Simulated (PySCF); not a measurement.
# `C1(CO)=CC1`, C₄H₆O

Geometry (Å), atoms numbered from 1 in this order:
```xyz
11

O     2.0783    0.8474   -0.0528
C     1.2691   -0.3050   -0.0986
C    -0.1438   -0.0157   -0.3779
C    -1.1250    0.8146   -0.5740
C    -1.4961   -0.6411   -0.5648
H     1.6464    1.5075    0.5008
H     1.6863   -0.9368   -0.8907
H     1.3358   -0.8666    0.8504
H    -1.5007    1.8004   -0.6896
H    -1.7285   -1.1453   -1.4964
H    -2.0165   -1.0568    0.2922
```

Computed with GIAO B3LYP/aug-pcSseg-1 magnetisability, rotational g tensor and spin-rotation constants, non-relativistic, gas phase (PySCF). Geometry: GFN2-xTB.

Question: Give the nuclear spin-rotation constants along the inertial axes (H = +C I·J) beside the isotropic shieldings.

Answer: Rotational constants 15.4967, 3.2317, 2.7814 GHz. A star marks the isotopologue with that one atom substituted, in its own axes.
| atom | isotope | Caa (kHz) | Cbb (kHz) | Ccc (kHz) | mean (kHz) | σ (ppm) |
| --- | --- | --- | --- | --- | --- | --- |
| H6 | 1H | -1.923 | -0.155 | -0.203 | -0.760 | 30.9 |
| H7 | 1H | -1.419 | -0.160 | 0.015 | -0.521 | 26.8 |
| H8 | 1H | -1.422 | -0.161 | 0.037 | -0.515 | 26.5 |
| H9 | 1H | -1.711 | 0.374 | -0.329 | -0.555 | 25.0 |
| H10 | 1H | -1.064 | -0.273 | -0.112 | -0.483 | 30.6 |
| H11 | 1H | -1.105 | -0.280 | -0.101 | -0.495 | 30.6 |
| O1 | 17O* | -1.417 | -0.270 | -0.256 | -0.647 | 287.1 |
| C2 | 13C* | 3.205 | 0.714 | 0.682 | 1.534 | 112.9 |
| C3 | 13C* | 8.109 | 1.041 | 0.393 | 3.181 | 46.7 |
| C4 | 13C* | 4.487 | 1.456 | 0.289 | 2.077 | 75.3 |
| C5 | 13C* | 2.993 | 0.586 | 0.082 | 1.220 | 172.6 |

For the geometry as given, no vibrational averaging.

Question: How do the rotational constants and the g tensor change when H6, H7, H8, H9, H10, H11 are replaced by deuterium?

Answer: Constants 11.0301, 2.8356, 2.4115 GHz; g -0.0509, -0.0249, -0.0010, against -0.0712, -0.0283, -0.0012 before.

Time and hardware: the PySCF run behind this (11 atoms in its input) needed 31 s of wall time on one thread of Arm Neoverse N1, with a peak memory of 0.8 GiB. The host was shared, so the time is rough.
